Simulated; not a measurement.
`C=C(C)CO` + H₂S → `C=C(C)CS` + H₂O  (substitution at a C–O bond)

Gas-phase electronic energies from the program, PBE0-D4/def2-TZVP geometries. CBS: MP2 limit from def2 TZ/QZ plus the TZ coupled-cluster correction, frozen cores. This one scheme is used for every species. Functionals use def2-TZVPP. B3LYP here is the variant with VWN-RPA as its local correlation; programs differ in this. One conformer a species, not always the lowest.

| level | ΔE (kJ/mol) |
| --- | --- |
| PBE0-D4 | -38.1 |
| B3LYP-D4 | -34.3 |
| r2SCAN | -33.6 |
| HF/def2-TZVPP | -20.8 |
| SCS-MP2/def2-TZVPP | -38.7 |
| CCSD(T)/def2-TZVPP | -35.6 |
| HF/def2-QZVPP | -21.3 |
| SCS-MP2/def2-QZVPP | -42.5 |

(1) What does CCSD(T)/CBS give? (An estimate is asked.)

Largest T1 diagnostic among the species: 0.010.

## Answers

(1) Computed: -42.1 kJ/mol. The listed levels differ from it by 4.0, 7.8, 8.5, 21.3, 3.4, 6.5, 20.8, -0.4 kJ/mol.

In def2-TZVPP, CCSD(T) changes the Hartree–Fock value by −14.8 kJ/mol (the triples alone add −2.6 kJ/mol) and MP2 changes it by −24.9 kJ/mol. The D4 term adds −7.1 kJ/mol with B3LYP and −3.9 kJ/mol with PBE0; it sums over pairs of atoms, weighted by their polarisabilities, and B3LYP, whose exchange is more repulsive, gets the larger term.

CCSD(T)/CBS has its own doubt, a few kJ/mol and more with outer-core shells, so smaller differences from it don't rank the levels.

Wall-clock times of runs on species here (3 to 13 atoms): PBE0-D4/def2-TZVPP single point (4 runs), 0.2 to 2.8 s each; CCSD(T)/def2-TZVPP single point (4 runs), 0.3 s to 3.6 min each. They ran on 2 to 4 threads of Arm Neoverse V1 or Arm Neoverse V2 (where recorded). Some hosts were shared, so the times are rough. The program was a development build.
